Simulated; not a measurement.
Input (CAM-B3LYP/def2-TZVPD):

Input:
```yaml
crystal:
  periodic: [false, false, false]
  atoms:
    - {symbol: C, position_ang: [0.08837911, 0.08579245, 0.08813120]}
    - {symbol: H, position_ang: [-0.59583251, -0.58847006, 0.64981294]}
    - {symbol: H, position_ang: [0.64811021, -0.59179503, -0.59439216]}
    - {symbol: H, position_ang: [-0.58255235, 0.66551036, -0.58420799]}
basis:
  gaussian:
    orbitals: def2-TZVPD
hamiltonian:
  xc: {name: CAM-B3LYP}
total_charge: -1
output: {forces: true}
```

End of the output:

```
182 factors; integrals over basis functions are off by at most 5.9e-6 eV
mean field: 0.11 GiB planned
mean field evaluation 1: about -1083.1831 eV, gradient 1.1e1 eV
mean field evaluation 2: about -1083.1888 eV, gradient 1.3e1 eV
mean field evaluation 4: about -1083.6034 eV, gradient 3.0e-1 eV
mean field evaluation 8: about -1083.5967 eV, gradient 1.0e-2 eV
mean field -1083.59672656 eV, -39.8214452128 hartree, gradient 6.6e-5 eV, S^2 0.000000; 0 other end points of the search recorded, 0 dependent functions left out
the calculation of the forces begins
reference -1083.59682869 eV, -39.8214489660 hartree; 5, 5 occupied and 59, 59 virtual orbitals, 327 factors
Total energy: -1083.59682869 eV, -39.8214489660 hartree
Atom 0 at     0.088379     0.085792     0.088131 Å, force    -0.159238    -0.154573    -0.158787 eV/Å
Atom 1 at    -0.595833    -0.588470     0.649813 Å, force     0.100515     0.098713    -0.040577 eV/Å
Atom 2 at     0.648110    -0.591795    -0.594392 Å, force    -0.040289     0.099088     0.100258 eV/Å
Atom 3 at    -0.582552     0.665510    -0.584208 Å, force     0.099012    -0.043229     0.099106 eV/Å
Dipole moment:    -0.234885    -0.228011    -0.234227 e Å
```
